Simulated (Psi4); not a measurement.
# CAM-B3LYP/def2-TZVP (sweep point 3) run of AlH (SMILES [AlH])

Aim: the vertical ionisation energy of AlH at CAM-B3LYP/def2-TZVP (sweep point 3), from 2 runs. Input form: a Python script.

The results are computed with Psi4 1.11.

4 further runs of the same task are left out: 4 set aside as unsound or not needed.

## 1. The molecule

AlH has 2 atoms, charge 0, and is taken as a singlet. As SMILES, `[AlH]`. The coordinates come from a PBE0-D4/def2-TZVP relaxation.

Bond lengths: Al1–H2 1.665 Å.

## 2. A single-point energy at CAM-B3LYP/def2-TZVP (sweep point 3)

Input file calc.py:

```python
import psi4

psi4.set_memory(1600000000)
psi4.set_num_threads(1)
psi4.set_output_file('psi4.out', False)

m = psi4.geometry("""
Al     0.00000000     0.00000000    -0.04845258
H      0.00000000     0.00000000     3.09746899
units bohr
symmetry c1
""")

psi4.set_options(dict(puream=True, scf_type='pk', dft_radial_points=35, dft_spherical_points=110))

E, wfn = psi4.energy("cam-b3lyp/def2-TZVP", return_wfn=True)
print(f'cam-b3lyp/def2-TZVP energy: {E:.10f} Eh')
for k, v in sorted(psi4.core.scalar_variables().items()):
    print(f'{k:45s} {v:18.10f}')
```

On the command line:

```sh
python calc.py
```

psi4.out, cut to the lines that bear on the results:

```text
[...]
  Running in c1 symmetry.
[...]
  Nuclear repulsion =    4.132334424344851
[...]
  Multiplicity = 1
[...]
  Nalpha       = 7
  Nbeta        = 7
[...]
    Number of basis functions: 43
[...]
   @RKS iter   1:  -242.97184881927299   -4.56228e-01   4.83363e-03 ADIIS/DIIS
[...]
   @RKS iter   6:  -242.98462401918502   -5.08021e-08   4.69668e-07 DIIS
[...]
    Orbital Energies [Eh]
    ---------------------
    Doubly Occupied:
       1A    -56.109190     2A     -4.214657     3A     -2.768828
       4A     -2.768828     5A     -2.761031     6A     -0.429094
       7A     -0.257966
[...]
  @RKS Final Energy:  -242.98462401918502
   => Energetics <=
    Nuclear Repulsion Energy =              4.1323344243448510
    One-Electron Energy =                -345.6915789526260596
    Two-Electron Energy =                 112.9261491520332186
    DFT Exchange-Correlation Energy =     -14.3515286429370139
    Empirical Dispersion Energy =           0.0000000000000000
    VV10 Nonlocal Energy =                  0.0000000000000000
    Total Energy =                       -242.9846240191850200
[...]
 Multipole Moments:
 ------------------------------------------------------------------------------------
     Multipole            Electronic (a.u.)      Nuclear  (a.u.)        Total (a.u.)
 ------------------------------------------------------------------------------------
 L = 1.  Multiply by 2.5417464519 to convert [e a0] to [Debye]
 Dipole X            :         -0.0000000            0.0000000           -0.0000000
 Dipole Y            :          0.0000000            0.0000000            0.0000000
 Dipole Z            :         -1.6356424            1.5600499           -0.0755925
 Magnitude           :                                                    0.0755925
[...]
```

The script printed:

```text
cam-b3lyp/def2-TZVP energy: -242.9846240192 Eh
CURRENT ENERGY                                   -242.9846240192
CURRENT REFERENCE ENERGY                         -242.9846240192
DD SOLVATION ENERGY                                 0.0000000000
DFT FUNCTIONAL TOTAL ENERGY                      -242.9846240192
DFT TOTAL ENERGY                                 -242.9846240192
DFT VV10 ENERGY                                     0.0000000000
DFT XC ENERGY                                     -14.3515286429
GRID ELECTRONS ALPHA                                7.0000612038
GRID ELECTRONS BETA                                 7.0000612038
GRID ELECTRONS TOTAL                               14.0001224076
NUCLEAR REPULSION ENERGY                            4.1323344243
ONE-ELECTRON ENERGY                              -345.6915789526
PCM POLARIZATION ENERGY                             0.0000000000
PE ENERGY                                           0.0000000000
SCF ITERATION ENERGY                             -242.9846240192
SCF ITERATIONS                                      6.0000000000
SCF TOTAL ENERGY                                 -242.9846240192
TWO-ELECTRON ENERGY                               112.9261491520
XC GRID RADIAL POINTS                              35.0000000000
XC GRID SPHERICAL POINTS                          110.0000000000
XC GRID TOTAL POINTS                             7462.0000000000
```

Run time: 3.3 s. Hardware: 1 thread of Intel Xeon at 2.70GHz, shared host; peak memory 0.22 GiB.

## 3. The doublet cation

Input file run.py:

```python
import psi4

psi4.set_memory(1600000000)
psi4.set_num_threads(1)
psi4.set_output_file('run.log', False)

mol = psi4.geometry("""
1 2
Al     0.00000000     0.00000000    -0.04845258
H      0.00000000     0.00000000     3.09746899
units bohr
symmetry c1
""")

psi4.set_options({
    'basis': 'def2-TZVP',
    'reference': 'uks',
    'puream': True,
    'scf_type': 'pk',
    'dft_radial_points': 35,
    'dft_spherical_points': 110,
    'maxiter': 100,
})

e = psi4.energy('CAM-B3LYP', molecule=mol)
print(f'CAM-B3LYP energy: {e:.10f} Eh')
```

On the command line:

```sh
python run.py
```

run.log, cut to the lines that bear on the results:

```text
[...]
  Running in c1 symmetry.
[...]
  Nuclear repulsion =    4.132334424344851
[...]
  Multiplicity = 2
[...]
  Nalpha       = 7
  Nbeta        = 6
[...]
    Number of basis functions: 43
[...]
   @UKS iter   1:  -242.65799434979510   -1.42373e-01   4.17123e-03 DIIS/ADIIS
[...]
   @UKS iter   8:  -242.68207664012044   -8.15201e-08   5.90417e-07 DIIS
[...]
   @S^2 Observed:                7.626858375E-01
[...]
    Orbital Energies [Eh]
    ---------------------
    Alpha Occupied:
       1A    -56.440277     2A     -4.541179     3A     -3.094223
       4A     -3.094223     5A     -3.090227     6A     -0.729326
       7A     -0.565003
    Alpha Virtual:
       8A     -0.271946     9A     -0.271946    10A     -0.146597
      11A     -0.047782    12A     -0.038622    13A     -0.038622
      14A     -0.020152    15A     -0.020149    16A      0.005807
      17A      0.034825    18A      0.034825    19A      0.122835
      20A      0.217377    21A      0.499992    22A      0.499992
      23A      0.502128    24A      0.502131    25A      0.503955
[...]
  @UKS Final Energy:  -242.68207664012044
   => Energetics <=
    Nuclear Repulsion Energy =              4.1323344243448510
    One-Electron Energy =                -341.3244817408766494
    Two-Electron Energy =                 108.7215639894075849
    DFT Exchange-Correlation Energy =     -14.2114933129962093
    Empirical Dispersion Energy =           0.0000000000000000
    VV10 Nonlocal Energy =                  0.0000000000000000
    Total Energy =                       -242.6820766401204423
[...]
 Multipole Moments:
 ------------------------------------------------------------------------------------
     Multipole            Electronic (a.u.)      Nuclear  (a.u.)        Total (a.u.)
 ------------------------------------------------------------------------------------
 L = 1.  Multiply by 2.5417464519 to convert [e a0] to [Debye]
 Dipole X            :         -0.0000000            0.0000000           -0.0000000
 Dipole Y            :          0.0000000            0.0000000            0.0000000
 Dipole Z            :         -1.6862324            1.5600499           -0.1261825
 Magnitude           :                                                    0.1261825
[...]
```

The script printed:

```text
CAM-B3LYP energy: -242.6820766401 Eh
```

Run time: 3.6 s. Hardware: 1 thread of Intel Xeon at 2.70GHz, shared host; peak memory 0.22 GiB.

## 4. What came out

At CAM-B3LYP/def2-TZVP (sweep point 3):

| quantity | value |
| --- | --- |
| singlet AlH: total energy | -242.98462 Eh |
| singlet AlH: dipole moment | 0.19 D |
| singlet AlH: HOMO energy | -7.02 eV |
| singlet AlH: LUMO energy | -0.79 eV |
| singlet AlH: HOMO–LUMO gap | 6.23 eV |
| doublet cation: total energy | -242.68208 Eh |
| doublet cation: HOMO energy (highest over α and β) | -15.37 eV |
| doublet cation: LUMO energy (lowest over α and β) | -9.50 eV |
| doublet cation: ⟨S²⟩ | 0.763 |
| vertical ionisation energy (to the doublet cation) | 8.233 eV |

What this shows: The vertical ionisation energy comes to 8.23 eV (794 kJ/mol). −ε(HOMO) before ionisation, 7.02 eV, is 1.21 eV below this ionisation energy.
